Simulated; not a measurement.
Species: Ga, charge 0, multiplicity 2.

Parts of the frozen-core correlation energy in cc-pVDZ (unnamed code hartree). Frozen orbitals: 14; correlated occupied orbitals by spin: 2 and 1; virtual: 11 and 12. Open shells are spin-unrestricted. No spin-orbit coupling. Non-relativistic.

| term | value |
|---|---|
| reference (HF) | -1923.19220 |
| MP2 opposite-spin | -0.02689 |
| MP2 same-spin | -0.00210 |
| CCSD correlation | -0.04357 |
| (T) | -0.00050 |
| CCSDT minus CCSD(T) | -0.00024 |
| T1 diagnostic | 0.011 |
| largest doubles amplitude | 0.095 |
| <S^2> of the reference | 0.760 |
